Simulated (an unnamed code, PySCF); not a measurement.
Gas-phase reaction in SMILES: [SiH2]C (CH5Si) → [SiH2-]C (an electron is taken up)

Wanted: adiabatic electron affinity (0 K, with zero-point energies), in eV. Positive where the reaction releases energy. Set-up: no dispersion term unless named; non-relativistic; no spin-orbit coupling; open shells spin-unrestricted; six Cartesian d functions in 6-31G* and its kin unless marked 5d. Ab initio and DFT rows: single points at B3LYP-D3(BJ) geometries (unnamed code), with unscaled harmonic terms from B3LYP/6-31G* at its own minima. Sets without +, aug- or the D of def2-TZVPD hold no diffuse functions, which anions need.

```tsv
species	coefficient	E at B3LYP/6-31G* (unnamed code), Eh	E at M06-2X/def2-TZVPD (PySCF), Eh	zero-point energy, kcal/mol
C[SiH2] (CH5Si)	+1	-330.55857	-330.52796	32.40
C[SiH2-]	-1	-330.58625	-330.56228	31.18
```

 1 Eh = 27.2114 eV and 1 eV = 23.0605 kcal/mol.

Problem. Compute it at each level from the table.

Solution. 
- B3LYP/6-31G*: the sum of coefficient times E is 0.02768 Eh, or 0.753 eV; the zero-point energies add 0.053. Result: 0.81 eV.
- M06-2X/def2-TZVPD: the sum of coefficient times E is 0.03432 Eh, or 0.934 eV; the zero-point energies add 0.053. Result: 0.99 eV.
